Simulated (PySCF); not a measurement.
# doublet AlH+ at 5 levels

Aim: a comparison of 5 runs (UHF/STO-3G, UHF/3-21G, UB3LYP/6-31G*, USCS-MP2/def2-TZVPPD, UCCSDT/def2-TZVPPD) of doublet AlH+. 

Program for the calculation: PySCF 2.14.0.

## 1. The structure to begin with

AlH+ has 2 atoms, charge +1, and is taken as a doublet. SMILES of the parent species: `[AlH]`. Geometry: a GFN2-xTB relaxation, a rough one for these elements and not checked as a minimum. That shape belongs to the parent species and isn't relaxed for this state.

Bond lengths: Al1–H2 1.613 Å.

## 2. A single-point energy at UHF/STO-3G (run 1)

mol.xyz

```xyz
2
AlH
Al     0.000000     0.000000     0.000000
H      0.000000     0.000000     1.613470
```

calc.py

```python
from pyscf import gto, scf

mol = gto.M(
    atom='mol.xyz',
    spin=1,
    charge=1,
    verbose=3,
    max_memory=1860,
    basis='sto-3g',
)

hf = scf.UHF(mol)
hf.conv_tol = 1e-10
hf.kernel()
if not hf.converged:
    hf = hf.newton().run(hf.mo_coeff, hf.mo_occ)

e_tot = hf.e_tot
print('E = %.10f Eh' % e_tot)
```

Launch:

```
$ OMP_NUM_THREADS=1 python calc.py
```

The log of the run:

```text
converged SCF energy = -239.376537321178  <S^2> = 0.7864819  2S+1 = 2.0361551
E = -239.3765373212 Eh
```

Wall time 0.46 s (1 thread of Arm Neoverse V2, shared host); peak memory 0.098 GiB.

## 3. A single-point energy at UHF/3-21G (run 2)

run.py

```python
from pyscf import gto

molecule = gto.Mole()
molecule.atom = 'Al 0.000000 0.000000 0.000000; H 0.000000 0.000000 1.613470'
molecule.basis = '3-21g'
molecule.verbose = 4
molecule.spin = 1
molecule.max_memory = 1860
molecule.charge = 1
molecule.build()

calc0 = molecule.UHF()
calc0.conv_tol = 1e-10
calc0.kernel()
if not calc0.converged:
    calc0 = calc0.newton().run(calc0.mo_coeff, calc0.mo_occ)

energy = calc0.e_tot
print(f'total energy: {energy:.8f} hartree')
```

Launch:

```
$ OMP_NUM_THREADS=1 python run.py
```

The log of the run:

```text
PySCF version 2.14.0

[INPUT] num. atoms = 2
[INPUT] num. electrons = 13
[INPUT] charge = 1
[INPUT] spin (= nelec alpha-beta = 2S) = 1
[INPUT] symmetry False subgroup None
[INPUT] Mole.unit = angstrom
[INPUT] Symbol           X                Y                Z      unit          X                Y                Z       unit  Magmom
[INPUT]  1 Al     0.000000000000   0.000000000000   0.000000000000 AA    0.000000000000   0.000000000000   0.000000000000 Bohr   0.0
[INPUT]  2 H      0.000000000000   0.000000000000   1.613470000000 AA    0.000000000000   0.000000000000   3.049016410202 Bohr   0.0

nuclear repulsion = 4.26367006635388
number of shells = 9
number of NR pGTOs = 30
number of NR cGTOs = 15
basis = 3-21g
ecp = {}

[... 61 lines left out ...]
converged SCF energy = -240.860555950187  <S^2> = 0.77765825  2S+1 = 2.0274696
total energy: -240.86055595 hartree
```

It took 0.56 s on 1 thread of Arm Neoverse V2, shared host; peak memory 0.11 GiB.

Runs 3 to 4 aren't shown in full; the table further down has their settings and results.

## 4. A single-point energy at UCCSDT/def2-TZVPPD (run 5)

job.py

```python
from pyscf import gto, cc

mol = gto.M(
    atom=[
    ('Al', (0.000000, 0.000000, 0.000000)),
    ('H', (0.000000, 0.000000, 1.613470)),
],
    charge=1,
    verbose=3,
    max_memory=1860,
    spin=1,
    basis='def2-tzvppd',
)

mf = mol.UHF()
mf.conv_tol = 1e-10
mf.kernel()
if not mf.converged:
    mf = mf.newton().run(mf.mo_coeff, mf.mo_occ)

mycc = cc.CCSDT(mf, frozen=5)
mycc.kernel()
etot = mycc.e_tot
print('E = %.10f Eh' % etot)
```

Launch:

```
$ OMP_NUM_THREADS=1 python job.py
```

The log of the run:

```text
converged SCF energy = -242.192272626211  <S^2> = 0.77798176  2S+1 = 2.0277887
_make_eris_incore_UCCSDT

WARN: A large `blksize_v_aaa` is being used, which may cause large memory consumption
      for storing contraction intermediates. If memory is sufficient, consider using
      `pyscf.cc.uccsdt_highm.UCCSDT` instead.

WARN: A large `blksize_v_aab` is being used, which may cause large memory consumption
      for storing contraction intermediates. If memory is sufficient, consider using
      `pyscf.cc.uccsdt_highm.UCCSDT` instead.

UCCSDT converged
E(UCCSDT) = -242.2389537048396   E_corr = -0.0466810786285053
E_corr(same-spin) = -0.00170316403060067
E_corr(oppo-spin) = -0.0449779145979046
E = -242.2389537048 Eh
```

Wall time 22 s (1 thread of Arm Neoverse V2, shared host); peak memory 1.3 GiB.

## 5. All runs side by side

```
run                                level  integration grid  frozen core orbitals  energy (Eh)  HOMO energy (eV)  LUMO energy (eV)   ⟨S²⟩  wall time
  1                           UHF/STO-3G                 –                     –  -239.376537            -15.42             -2.98  0.786     0.46 s
  2                            UHF/3-21G                 –                     –  -240.860556            -16.86             -6.63  0.778     0.56 s
  3  UB3LYP/6-31G* (spherical functions)                 5                     –  -242.679270            -13.93            -10.83  0.758      1.6 s
  4                 USCS-MP2/def2-TZVPPD                 –                     5  -242.231201            -16.91             -6.72  0.778     0.96 s
  5                   UCCSDT/def2-TZVPPD                 –                     5  -242.238954            -16.91             -6.72  0.778       22 s
```

## 6. Outcome

| quantity | value |
| --- | --- |
| run 5: total energy | -242.23895 Eh |
| run 5: HOMO energy (Hartree–Fock orbitals) (highest over α and β) | -16.91 eV |
| run 5: LUMO energy (Hartree–Fock orbitals) (lowest over α and β) | -6.72 eV |
| run 5: correlation energy (5 core orbitals frozen) | -46.7 mEh |
| run 5: ⟨S²⟩ of the reference determinant | 0.778 |
| run 5: T1 diagnostic | 0.022 |

What this shows: In run 1 the basis is minimal, so the values are rough. All runs together took 26 s, the longest 22 s.
